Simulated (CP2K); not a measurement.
# PBE0/TZV2P-MOLOPT-PBE0-GTH (core potential) run of BHO2 (SMILES O=BO), part 2 of 2

CP2K 2026.2. The steps go on from the part before.

**3. The doublet cation**

The input, calc.inp:

```
&GLOBAL
  PROJECT calc
  RUN_TYPE ENERGY
  PRINT_LEVEL MEDIUM
&END GLOBAL

&FORCE_EVAL
  METHOD QS
  &DFT
    BASIS_SET_FILE_NAME BASIS_MOLOPT_UZH
    BASIS_SET_FILE_NAME BASIS_ADMM_UZH
    POTENTIAL_FILE_NAME POTENTIAL_UZH
    CHARGE 1
    MULTIPLICITY 2
    SPIN_POLARIZED T
    &QS
      METHOD GPW
      EPS_DEFAULT 1.0E-10
    &END QS
    &MGRID
      CUTOFF 400
      REL_CUTOFF 50
      NGRIDS 4
    &END MGRID
    &POISSON
      PERIODIC NONE
      POISSON_SOLVER MULTIPOLE
    &END POISSON
    &SCF
      SCF_GUESS ATOMIC
      EPS_SCF 1.0E-06
      MAX_SCF 30
      &OT ON
        MINIMIZER DIIS
        PRECONDITIONER FULL_ALL
      &END OT
      &OUTER_SCF
        EPS_SCF 1.0E-06
        MAX_SCF 5
      &END OUTER_SCF
    &END SCF
    &XC
      &XC_FUNCTIONAL
        &PBE
          SCALE_X 0.75
          SCALE_C 1.0
        &END PBE
      &END XC_FUNCTIONAL
      &HF
        FRACTION 0.25
        &SCREENING
          EPS_SCHWARZ 1.0E-09
          SCREEN_ON_INITIAL_P F
        &END SCREENING
        &INTERACTION_POTENTIAL
          POTENTIAL_TYPE COULOMB
        &END INTERACTION_POTENTIAL
        &MEMORY
          MAX_MEMORY 1050
        &END MEMORY
      &END HF
    &END XC
    &AUXILIARY_DENSITY_MATRIX_METHOD
      ADMM_TYPE ADMMS
      EXCH_CORRECTION_FUNC PBEX
    &END AUXILIARY_DENSITY_MATRIX_METHOD
    &PRINT
      &MOMENTS
        PERIODIC F
        REFERENCE COM
        MAX_MOMENT 1
      &END MOMENTS
      &MO_CUBES
        NLUMO 5
        NHOMO -1
        WRITE_CUBE F
      &END MO_CUBES
      &HIRSHFELD OFF
      &END HIRSHFELD
    &END PRINT
  &END DFT
  &SUBSYS
    &CELL
      ABC [angstrom] 9.7 7.9 8.2
      PERIODIC NONE
    &END CELL
    &COORD
      O     -1.555100     0.523500     0.428500
      B     -0.423900     0.132000     0.248600
      O      0.816700    -0.302000     0.108600
      H      1.162300    -0.353500    -0.785700
    &END COORD
    &TOPOLOGY
      &CENTER_COORDINATES
      &END CENTER_COORDINATES
    &END TOPOLOGY
    &KIND O
      BASIS_SET ORB TZV2P-MOLOPT-PBE0-GTH-q6
      BASIS_SET AUX_FIT admm-tzp-q6
      POTENTIAL GTH-PBE0-q6
    &END KIND
    &KIND B
      BASIS_SET ORB TZV2P-MOLOPT-PBE0-GTH-q3
      BASIS_SET AUX_FIT admm-tzp-q3
      POTENTIAL GTH-PBE0-q3
    &END KIND
    &KIND H
      BASIS_SET ORB TZV2P-MOLOPT-PBE0-GTH-q1
      BASIS_SET AUX_FIT admm-tzp-q1
      POTENTIAL GTH-PBE0-q1
    &END KIND
  &END SUBSYS
&END FORCE_EVAL
```

The run is started by

```sh
OMP_NUM_THREADS=1 cp2k.psmp -i calc.inp -o calc.out
```

Output:

```text
CP2K| version string:                                       CP2K version 2026.2
 CP2K| Input file name                                                  calc.inp

 GLOBAL| Basis set file name                                    BASIS_MOLOPT_UZH
 GLOBAL| Potential file name                                       POTENTIAL_UZH
 GLOBAL| Coordinate file name                                      __STD_INPUT__
 GLOBAL| Method name                                                        CP2K
 GLOBAL| Project name                                                       calc
 GLOBAL| Run type                                                         ENERGY
 GLOBAL| FFT library                                                       FFTW3
 GLOBAL| Diagonalization library                                       ScaLAPACK
 GLOBAL| Global print level                                               MEDIUM
 GLOBAL| Total number of message passing processes                             1
 GLOBAL| Number of threads for this process                                    1
 GLOBAL| CPU model name                                                  UNKNOWN

 CELL| Volume [angstrom^3]:                                           628.366000
 CELL| Vector a [angstrom]:       9.700     0.000     0.000   |a| =     9.700000
 CELL| Vector b [angstrom]:       0.000     7.900     0.000   |b| =     7.900000
 CELL| Vector c [angstrom]:       0.000     0.000     8.200   |c| =     8.200000
 CELL| Angle (b,c), alpha [degree]:                                    90.000000
 CELL| Angle (a,c), beta  [degree]:                                    90.000000
 CELL| Angle (a,b), gamma [degree]:                                    90.000000
 CELL| Numerically orthorhombic:                                             YES
 CELL| Periodicity                                                          NONE

 GENERATE|  Preliminary Number of Bonds generated:                             0
 GENERATE|  Achieved consistency in connectivity generation.

 PW_GRID| Information for grid number                                          1
 PW_GRID| Cutoff [a.u.]                                                     33.8
 PW_GRID| spherical cutoff:                                                   NO
 PW_GRID|   Bounds   1              0      49                Points:          50
 PW_GRID|   Bounds   2              0      49                Points:          50
 PW_GRID|   Bounds   3              0      49                Points:          50
 PW_GRID| Volume element (a.u.^3)  0.3392E-01     Volume (a.u.^3)      4240.4240
 PW_GRID| Grid span                                                    HALFSPACE

 DFT| Spin unrestricted (spin-polarized) Kohn-Sham calculation               UKS
 DFT| Multiplicity                                                             2
 DFT| Number of spin states                                                    2
 DFT| Charge                                                                   1
 DFT| Self-interaction correction (SIC)                                       NO
 DFT| Cutoffs: density                                              1.000000E-10
 DFT|          gradient                                             1.000000E-10
 DFT|          tau                                                  1.000000E-10
 DFT|          cutoff_smoothing_range                               0.000000E+00
 DFT| XC density smoothing                                                  NONE
 DFT| XC derivatives                                                          PW

 FUNCTIONAL| PBE:

 QS| Method:                                                                 GPW
 QS| Density plane wave grid type                        NON-SPHERICAL FULLSPACE
 QS| Number of grid levels:                                                    4
 QS| Density cutoff [a.u.]:                                                200.0
 QS| Multi grid cutoff [a.u.]: 1) grid level                               200.0
 QS|                           2) grid level                                66.7
 QS|                           3) grid level                                22.2
 QS|                           4) grid level                                 7.4
 QS| Grid level progression factor:                                          3.0
 QS| Relative density cutoff [a.u.]:                                        25.0
 QS| Interaction thresholds: eps_pgf_orb:                                1.0E-05
 QS|                         eps_filter_matrix:                          0.0E+00
 QS|                         eps_core_charge:                            1.0E-12
 QS|                         eps_rho_gspace:                             1.0E-10
 QS|                         eps_rho_rspace:                             1.0E-10
 QS|                         eps_gvg_rspace:                             1.0E-05
 QS|                         eps_ppl:                                    1.0E-02
 QS|                         eps_ppnl:                                   1.0E-07

 ADMM| Specific ADMM type specified                                        ADMMS
 ADMM| Density matrix purification method                                   NONE
 ADMM| Orbital projection with charge constrain
 ADMM| Use Merlot (2014) scaling model
 ADMM| eps_filter                                                0.000000000
 ADMM| Exchange functional in correction term                               PBEX

 ATOMIC KIND INFORMATION

  1. Atomic kind: O                                     Number of atoms:       2

     Orbital Basis Set                                  TZV2P-MOLOPT-PBE0-GTH-q6

[... 205 lines left out ...]
  Decoupling Energy:                                               0.1024430208
[... 4 lines left out ...]
  Decoupling Energy:                                               0.0981397891
[... 3 lines left out ...]
  Decoupling Energy:                                               0.0974089159
[... 3 lines left out ...]
  Decoupling Energy:                                               0.0973404579
[... 3 lines left out ...]
  Decoupling Energy:                                               0.0973585816
[... 3 lines left out ...]
  Decoupling Energy:                                               0.0973653305
[... 3 lines left out ...]
  Decoupling Energy:                                               0.0973688732
[... 3 lines left out ...]
  Decoupling Energy:                                               0.0973742640
[... 3 lines left out ...]
  Decoupling Energy:                                               0.0973814632
[... 3 lines left out ...]
  Decoupling Energy:                                               0.0973829611
[... 3 lines left out ...]
  Decoupling Energy:                                               0.0973872460
[... 3 lines left out ...]
  Decoupling Energy:                                               0.0973938950
[... 3 lines left out ...]
  Decoupling Energy:                                               0.0973926049
[... 3 lines left out ...]
  Decoupling Energy:                                               0.0974134282
[... 3 lines left out ...]
  Decoupling Energy:                                               0.0973959291
[... 13 lines left out ...]
  Core Hamiltonian energy:                                     25.77029884227504
[... 1 line left out ...]
  Exchange-correlation energy:                                 -6.18441709121652
[... 2 lines left out ...]
  Total energy:                                               -35.05520628538613
[... 14 lines left out ...]
  Step     Update method      Time    Convergence         Total energy    Change
[... 3 lines left out ...]
  Decoupling Energy:                                               0.0973978712
[... 3 lines left out ...]
  Decoupling Energy:                                               0.0974001045
[... 3 lines left out ...]
  Decoupling Energy:                                               0.0974031240
[... 3 lines left out ...]
  Decoupling Energy:                                               0.0974042389
[... 3 lines left out ...]
  Decoupling Energy:                                               0.0974052499
[... 3 lines left out ...]
  Decoupling Energy:                                               0.0974051799
[... 3 lines left out ...]
  Decoupling Energy:                                               0.0974051196
    14 OT DIIS     0.15E+00    3.6     0.00000204       -35.0568753263 -9.38E-09
  Decoupling Energy:                                               0.0974051087
    15 OT DIIS     0.15E+00    3.6     0.00000137       -35.0568753282 -1.81E-09
  Decoupling Energy:                                               0.0974051026
    16 OT DIIS     0.15E+00    3.6     0.00000098       -35.0568753292 -1.04E-09

  *** SCF run converged in    16 steps ***

  Electronic density on regular grids:        -15.0000000023       -0.0000000023
  Core density on regular grids:               15.9999999991       -0.0000000009
  Total charge density on r-space grids:        0.9999999969
  Total charge density g-space grids:           0.9999999969

  Overlap energy of the core charge distribution:               0.00001019371650
  Self energy of the core charge distribution:                -90.06364508027991
  Core Hamiltonian energy:                                     25.76716753578967
  Hartree energy:                                              37.28543225690507
  Exchange-correlation energy:                                 -6.18359205474596
  Hartree-Fock Exchange energy:                                -1.86224818057979

  Total energy:                                               -35.05687532919443

  outer SCF iter =    2 RMS gradient =   0.98E-06 energy =        -35.0568753292
  outer SCF loop converged in   2 iterations or   46 steps

  Integrated spin density:                                          1.0000000003
  Integrated absolute spin density:                                 1.1831190438
  Ideal and single determinant S**2 :                    0.750000       0.764169

 !-----------------------------------------------------------------------------!
                     Mulliken Population Analysis

 #  Atom  Element  Kind  Atomic population (alpha,beta) Net charge  Spin moment
       1     O        1         3.333249     2.487779     0.178972     0.845470
       2     B        2         1.192203     1.296218     0.511578    -0.104015
       3     O        1         3.098980     2.831270     0.069750     0.267710
       4     H        3         0.375568     0.384732     0.239700    -0.009165
 # Total charge and spin        8.000000     7.000000     1.000000     1.000000

 !-----------------------------------------------------------------------------!

 ELECTRIC/MAGNETIC MOMENTS
  Reference Point [Bohr]              8.87969681      7.50280573      8.53773898
  Charges
    Electronic=    -15.00000000    Core=    16.00000000    Total=     1.00000000
  Dipoles are based on the traditional operator.
  Dipole moment [Debye]
    X=  0.1650044E+01 Y= -0.4354265E+00 Z= -0.1933181E+01  Total=      2.5786491

  Eigenvalues of the occupied subspace spin            1
 ---------------------------------------------
      -1.44689406     -1.44160616     -0.93863617     -0.81848138
      -0.81406107     -0.78208389     -0.73547303     -0.72742224
 Fermi Energy [eV] :  -19.794166

  Eigenvalues of the occupied subspace spin            2
 ---------------------------------------------
      -1.42337534     -1.37580958     -0.93491858     -0.78898545
      -0.77258813     -0.71860921     -0.70717345
 Fermi Energy [eV] :  -19.243168

  Using OT eigensolver for additional unoccupied orbitals spin            1
  Lowest Eigenvalues of the unoccupied subspace spin            1
 -----------------------------------------------------
 WARNING : did not converge in ot_eigensolver
 number of iterations          299  exceeded maximum
 current gradient / target gradient   1.3946323917801637E-003  /    1.0000000000000001E-005
      -0.25804028     -0.24702902     -0.24011026     -0.14320657
      -0.05344796

  Using OT eigensolver for additional unoccupied orbitals spin            2
  Lowest Eigenvalues of the unoccupied subspace spin            2
 -----------------------------------------------------
 WARNING : did not converge in ot_eigensolver
 number of iterations          299  exceeded maximum
 current gradient / target gradient   1.1932874707203125E-003  /    1.0000000000000001E-005
      -0.54878775     -0.25580851     -0.24747934     -0.20331629
      -0.14002016

 HOMO - LUMO gap [eV] :   12.772533
 HOMO - LUMO gap [eV] :    4.309894

 ENERGY| Total FORCE_EVAL ( QS ) energy [hartree]            -35.056875329194426

 MEMORY| Estimated peak process memory [MiB]                                 832

 -------------------------------------------------------------------------------
 ----                             MULTIGRID INFO                            ----
 -------------------------------------------------------------------------------
 count for grid        1:          31581          cutoff [a.u.]          200.00
 count for grid        2:          15906          cutoff [a.u.]           66.67
 count for grid        3:          10557          cutoff [a.u.]           22.22
 count for grid        4:           2999          cutoff [a.u.]            7.41
 total gridlevel count  :          61043

 -------------------------------------------------------------------------------
 -                                                                             -
 -                                T I M I N G                                  -
 -                                                                             -
 -------------------------------------------------------------------------------
 SUBROUTINE                       CALLS  ASD         SELF TIME        TOTAL TIME
                                MAXIMUM       AVERAGE  MAXIMUM  AVERAGE  MAXIMUM
 CP2K                                 1  1.0    0.042    0.042  168.595  168.595
 qs_energies                          1  2.0    0.000    0.000  168.075  168.075
 scf_env_do_scf                       1  3.0    0.000    0.000  164.961  164.961
 scf_env_do_scf_inner_loop           46  4.0    0.004    0.004  157.296  157.296
 qs_ks_update_qs_env                 48  5.0    0.000    0.000  155.233  155.233
 rebuild_ks_matrix                   46  6.0    0.000    0.000  155.229  155.229
 qs_ks_build_kohn_sham_matrix        46  7.0    0.007    0.007  155.229  155.229
 qs_vxc_create                      184  9.5    0.004    0.004  110.606  110.606
 fft_wrap_pw1pw2                   4473 11.8    0.074    0.074   91.516   91.516
 fft_wrap_pw1pw2_200               2811 13.2    0.435    0.435   87.317   87.317
 xc_rho_set_and_dset_create         184 11.5    1.581    1.581   79.174   79.174
 xc_vxc_pw_create                    92  9.0    1.035    1.035   73.465   73.465
 fft3d_s                           4474 13.8   57.808   57.808   57.825   57.825
 xc_pw_derive                      1656 12.0    0.016    0.016   55.094   55.094
 admm_mo_merge_ks_matrix             46  8.0    0.000    0.000   54.105   54.105
 -------------------------------------------------------------------------------

 -------------------------------------------------------------------------------
```

Run time: 2.8 min. Hardware: 1 thread of Arm Neoverse V1, shared host; peak memory 0.81 GiB.

**4. Results**

What follows sums up all 2 parts.

Level: PBE0/TZV2P-MOLOPT-PBE0-GTH (core potential).

| quantity | value |
| --- | --- |
| singlet BHO2: total energy | -35.50330 Eh |
| singlet BHO2: dipole moment | 3.89 D |
| singlet BHO2: HOMO energy | -9.36 eV |
| singlet BHO2: LUMO energy | -0.29 eV |
| singlet BHO2: HOMO–LUMO gap | 9.06 eV |
| doublet cation: total energy | -35.05688 Eh |
| doublet cation: HOMO energy (highest over α and β) | -19.24 eV |
| doublet cation: LUMO energy (lowest over α and β) | -14.93 eV |
| doublet cation: ⟨S²⟩ | 0.764 |
| vertical ionisation energy (to the doublet cation) | 12.148 eV |

**Reading.** Removing an electron at fixed nuclei costs 12.15 eV (280 kcal/mol). The negative HOMO energy of the first species, 9.36 eV, lies 2.79 eV below that difference.
